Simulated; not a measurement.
**triplet C2H3ClF2 at 6 levels**

We compute a comparison of 6 runs (U-revPBE/cc-pVDZ, UB2PLYP/cc-pVDZ, UPBE-QIDH/cc-pVDZ, UPBE/cc-pVDZ, UPBE0/cc-pVDZ, RPA@PBE/cc-pVDZ) of triplet C2H3ClF2. 

The results are computed with an electronic-structure code.

55 further runs of the same task are left out: 1 that didn't finish, 54 set aside as unsound or not needed. Runs told in other sessions of the task aren't counted.

### 1 The molecule

The species is C2H3ClF2 (8 atoms), meant as a triplet with charge 0. SMILES of the parent species: `CC(F)(F)Cl`. The shape is that of a PBE0-D4/def2-TZVP optimisation. That shape belongs to the parent species and isn't relaxed for this state.

Bond lengths: C1–C2 1.499 Å, C2–F3 1.343 Å, C2–F4 1.343 Å, C2–Cl5 1.781 Å, C1–H6 1.088 Å, C1–H7 1.091 Å, C1–H8 1.088 Å. Some angles: C1–C2–F3 111.0°, C1–C2–F4 111.0°, C1–C2–Cl5 112.0°, F3–C2–F4 106.8°, F3–C2–Cl5 107.9°, F4–C2–Cl5 107.9°, C2–C1–H6 109.7°, C2–C1–H7 108.3°, C2–C1–H8 109.7°, H6–C1–H7 109.7°.

### 2 A single-point energy at U-revPBE/cc-pVDZ (run 1)

in.yaml reads:

```yaml
crystal:
  periodic: [false, false, false]
  atoms:
    - symbol: C
      position_ang: [-0.591960, -0.305640, 0.477310]
    - symbol: C
      position_ang: [0.524930, 0.179790, -0.395910]
    - symbol: F
      position_ang: [1.713900, 0.014330, 0.206290]
    - symbol: F
      position_ang: [0.571970, -0.511300, -1.546500]
    - symbol: Cl
      position_ang: [0.352900, 1.905700, -0.801400]
    - symbol: H
      position_ang: [-0.600880, 0.257090, 1.409000]
    - symbol: H
      position_ang: [-0.428120, -1.363800, 0.687730]
    - symbol: H
      position_ang: [-1.542750, -0.176190, -0.036530]
basis:
  gaussian: {orbitals: cc-pVDZ}
hamiltonian: {xc: {name: revPBE}}
magnetization: {spin_polarized: true, initial_magnetization: 2}
output: {orbitals: {seedname: orbitals}}
accuracy: high
```

Launch:

```
dft run in.yaml --threads 1 --pin off --max-ram 3480MiB --events-out events.jsonl --progress --plain --runs-dir runs
```

What it wrote:

```text
Warning: RAYON_NUM_THREADS=1 ignored (pool sized by the plan → 1); use --threads N
Functional definition: revPBE
  name "revPBE"
  parameter kappa = 1.245
  parameter beta = 0.06672455060314922
  exchange = pbe_x(kappa = kappa, mu = beta*pi^2/3)
  correlation = pbe_c(beta = beta)
2086 factors; integrals over basis functions are off by at most 3.6e-9 eV
mean field evaluation 1: about -20061.1099 eV, gradient 3.7e1 eV
mean field evaluation 2: about -20043.6801 eV, gradient 6.3e1 eV
mean field evaluation 4: about -20067.5814 eV, gradient 5.5e0 eV
mean field evaluation 8: about -20067.7414 eV, gradient 7.0e-1 eV
mean field evaluation 16: about -20067.7673 eV, gradient 8.2e-2 eV
mean field evaluation 32: about -20062.9960 eV, gradient 1.7e1 eV
mean field evaluation 64: about -20067.7610 eV, gradient 2.3e-1 eV
mean field evaluation 96: about -20067.2602 eV, gradient 1.9e0 eV
mean field -20067.76891674 eV, -737.4769052678 hartree, gradient 1.7e-8 eV, S^2 2.002532; 8 other end points of the search recorded, 0 dependent functions left out
reference -20067.76892011 eV, -737.4769053918 hartree; 26, 24 occupied and 63, 65 virtual orbitals, 2086 factors
Total energy: -20067.76892011 eV, -737.4769053918 hartree
```

Wall time 49 s (1 thread of Arm Neoverse V1, shared host); peak memory 0.31 GiB.

### 3 The energy at UB2PLYP/cc-pVDZ (run 2)

input.yaml reads:

```yaml
basis:
  gaussian: {orbitals: cc-pVDZ}
crystal:
  periodic: [false, false, false]
  atoms:
    - {symbol: C, position_ang: [-0.591960, -0.305640, 0.477310]}
    - {symbol: C, position_ang: [0.524930, 0.179790, -0.395910]}
    - {symbol: F, position_ang: [1.713900, 0.014330, 0.206290]}
    - {symbol: F, position_ang: [0.571970, -0.511300, -1.546500]}
    - {symbol: Cl, position_ang: [0.352900, 1.905700, -0.801400]}
    - {symbol: H, position_ang: [-0.600880, 0.257090, 1.409000]}
    - {symbol: H, position_ang: [-0.428120, -1.363800, 0.687730]}
    - {symbol: H, position_ang: [-1.542750, -0.176190, -0.036530]}
magnetization: {spin_polarized: true, initial_magnetization: 2}
hamiltonian: {xc: {name: B2PLYP}}
correlation: {frozen_orbitals: {C: 1, Cl: 5, F: 1, H: 0}}
accuracy: high
output: {orbitals: {seedname: orbitals}}
```

Launch:

```
dft run input.yaml --threads 1 --pin off --max-ram 3480MiB --events-out events.jsonl --progress --plain --runs-dir runs
```

What it wrote:

```text
Warning: RAYON_NUM_THREADS=1 ignored (pool sized by the plan → 1); use --threads N
Functional definition: B2PLYP
  name "B2PLYP"
  parameter a = 0.53
  parameter c = 0.27
  exchange = (1 - a)*b88_x + a*exact_x
  correlation = (1 - c)*lyp_c + c*(mp2_os + mp2_ss)
2086 factors; integrals over basis functions are off by at most 3.6e-9 eV
mean field evaluation 1: about -20051.7896 eV, gradient 2.7e1 eV
mean field evaluation 2: about -20051.9191 eV, gradient 2.7e1 eV
mean field evaluation 4: about -20055.2328 eV, gradient 2.3e0 eV
mean field evaluation 8: about -20055.2981 eV, gradient 1.6e-1 eV
mean field evaluation 16: about -20055.2986 eV, gradient 5.0e-3 eV
mean field evaluation 32: about -20055.2987 eV, gradient 5.1e-4 eV
mean field evaluation 64: about -20055.2984 eV, gradient 1.9e-1 eV
mean field -20055.29866191 eV, -737.0186318554 hartree, gradient 6.7e-8 eV, S^2 2.006814; 4 other end points of the search recorded, 0 dependent functions left out
9 core orbitals not correlated: weight in the atoms' cores, before any rotation towards them, 1.000 or more for the frozen orbitals, at most 0.000 for the correlated occupied ones
reference -20055.29868396 eV, -737.0186326657 hartree; 17, 15 occupied and 63, 65 virtual orbitals, 2086 factors
second order -24.88983850 eV of doubles, -0.00000000 eV of singles
Total energy: -20062.01894035 eV, -737.2655975331 hartree
```

Wall time 51 s (1 thread of Arm Neoverse V1, shared host); peak memory 0.48 GiB.

Runs 3 to 4 aren't shown in full; the table further down has their settings and results.

### 4 A single-point energy at UPBE0/cc-pVDZ (run 5)

run.yaml reads:

```yaml
crystal:
  periodic: [false, false, false]
  atoms:
    - symbol: C
      position_ang: [-0.591960, -0.305640, 0.477310]
    - symbol: C
      position_ang: [0.524930, 0.179790, -0.395910]
    - symbol: F
      position_ang: [1.713900, 0.014330, 0.206290]
    - symbol: F
      position_ang: [0.571970, -0.511300, -1.546500]
    - symbol: Cl
      position_ang: [0.352900, 1.905700, -0.801400]
    - symbol: H
      position_ang: [-0.600880, 0.257090, 1.409000]
    - symbol: H
      position_ang: [-0.428120, -1.363800, 0.687730]
    - symbol: H
      position_ang: [-1.542750, -0.176190, -0.036530]
basis:
  gaussian: {orbitals: cc-pVDZ}
magnetization: {spin_polarized: true, initial_magnetization: 2}
hamiltonian: {xc: pbe0}
accuracy: high
output: {orbitals: {seedname: orbitals}}
```

Launch:

```
dft run run.yaml --threads 1 --pin off --max-ram 3480MiB --events-out events.jsonl --progress --plain --runs-dir runs
```

What it wrote:

```text
Warning: RAYON_NUM_THREADS=1 ignored (pool sized by the plan → 1); use --threads N
Functional definition: PBE0
  name "PBE0"
  parameter a = 0.25
  parameter kappa = 0.804
  parameter beta = 0.06672455060314922
  exchange = (1 - a)*pbe_x(kappa = kappa, mu = beta*pi^2/3) + a*exact_x
  correlation = pbe_c(beta = beta)
2086 factors; integrals over basis functions are off by at most 3.6e-9 eV
mean field evaluation 1: about -20056.0689 eV, gradient 3.1e1 eV
mean field evaluation 2: about -20047.2899 eV, gradient 4.7e1 eV
mean field evaluation 4: about -20060.3329 eV, gradient 4.5e0 eV
mean field evaluation 8: about -20060.7621 eV, gradient 3.9e-1 eV
mean field evaluation 16: about -20060.7628 eV, gradient 7.0e-4 eV
mean field evaluation 32: about -20060.8192 eV, gradient 3.7e-3 eV
mean field -20060.81915400 eV, -737.2215061977 hartree, gradient 1.3e-8 eV, S^2 2.004264; 4 other end points of the search recorded, 0 dependent functions left out
reference -20060.81915596 eV, -737.2215062700 hartree; 26, 24 occupied and 63, 65 virtual orbitals, 2086 factors
Total energy: -20060.81915596 eV, -737.2215062700 hartree
```

Run time: 39 s. Hardware: 1 thread of Arm Neoverse V1, shared host; peak memory 0.48 GiB.

### 5 A single-point energy at RPA@PBE/cc-pVDZ (run 6)

in.yaml reads:

```yaml
basis:
  gaussian:
    orbitals: cc-pVDZ
crystal:
  periodic: [false, false, false]
  atoms:
    - {symbol: C, position_ang: [-0.591960, -0.305640, 0.477310]}
    - {symbol: C, position_ang: [0.524930, 0.179790, -0.395910]}
    - {symbol: F, position_ang: [1.713900, 0.014330, 0.206290]}
    - {symbol: F, position_ang: [0.571970, -0.511300, -1.546500]}
    - {symbol: Cl, position_ang: [0.352900, 1.905700, -0.801400]}
    - {symbol: H, position_ang: [-0.600880, 0.257090, 1.409000]}
    - {symbol: H, position_ang: [-0.428120, -1.363800, 0.687730]}
    - {symbol: H, position_ang: [-1.542750, -0.176190, -0.036530]}
magnetization:
  spin_polarized: true
  initial_magnetization: 2
hamiltonian:
  xc: pbe
correlation:
  method: rpa
  frozen_orbitals: {C: 1, Cl: 5, F: 1, H: 0}
accuracy: high
```

Launch:

```
dft run in.yaml --threads 1 --pin off --max-ram 3480MiB --events-out events.jsonl --progress --plain --runs-dir runs
```

What it wrote:

```text
Warning: RAYON_NUM_THREADS=1 ignored (pool sized by the plan → 1); use --threads N
Functional definition: PBE
  name "PBE"
  parameter kappa = 0.804
  parameter beta = 0.06672455060314922
  exchange = pbe_x(kappa = kappa, mu = beta*pi^2/3)
  correlation = pbe_c(beta = beta)
2086 factors; integrals over basis functions are off by at most 3.6e-9 eV
mean field evaluation 1: about -20052.5543 eV, gradient 3.8e1 eV
mean field evaluation 2: about -20052.5558 eV, gradient 3.8e1 eV
mean field evaluation 4: about -20058.3048 eV, gradient 1.4e1 eV
mean field evaluation 8: about -20059.4628 eV, gradient 2.5e0 eV
mean field evaluation 16: about -20059.4981 eV, gradient 1.4e0 eV
mean field evaluation 32: about -20055.7925 eV, gradient 1.6e1 eV
mean field evaluation 64: about -20059.3999 eV, gradient 7.2e-1 eV
mean field evaluation 96: about -20059.5144 eV, gradient 3.5e-3 eV
mean field evaluation 128: about -20048.7214 eV, gradient 3.8e1 eV
mean field evaluation 160: about -20059.5124 eV, gradient 1.8e-1 eV
mean field -20059.51439239 eV, -737.1735570930 hartree, gradient 1.3e-8 eV, S^2 2.002309; 10 other end points of the search recorded, 0 dependent functions left out
9 core orbitals not correlated: weight in the atoms' cores, before any rotation towards them, 1.000 or more for the frozen orbitals, at most 0.000 for the correlated occupied ones
reference -20015.12818360 eV, -735.5423940060 hartree; 17, 15 occupied and 63, 65 virtual orbitals, 2086 factors
Total energy: -20048.08157207 eV, -736.7534086959 hartree
```

Wall time 81 s (1 thread of Arm Neoverse V1, shared host); peak memory 0.51 GiB.

### 6 The series

| run | level | frozen core orbitals | energy (Eh) | HOMO energy (eV) | ⟨S²⟩ | wall time |
| --- | --- | --- | --- | --- | --- | --- |
| 1 | U-revPBE/cc-pVDZ | – | -737.476905 | -0.42 | 2.003 | 49 s |
| 2 | UB2PLYP/cc-pVDZ | 9 | -737.265598 | -3.26 | 2.007 | 51 s |
| 3 | UPBE-QIDH/cc-pVDZ | 9 | -737.013336 | -4.29 | 2.009 | 42 s |
| 4 | UPBE/cc-pVDZ | – | -737.173557 | -0.44 | 2.002 | 47 s |
| 5 | UPBE0/cc-pVDZ | – | -737.221506 | -1.91 | 2.004 | 39 s |
| 6 | RPA@PBE/cc-pVDZ | 9 | -736.753409 | – | 2.002 | 81 s |

### 7 Summary of results

```
                                quantity          value
                     run 6: total energy  -736.75341 Eh
 run 6: RPA correlation energy (valence)    -1211.0 mEh
run 6: ⟨S²⟩ of the reference determinant          2.002
```

**Reading.** Totals of different functionals can't be ranked against each other. All runs together took 5.1 min, the longest 81 s.
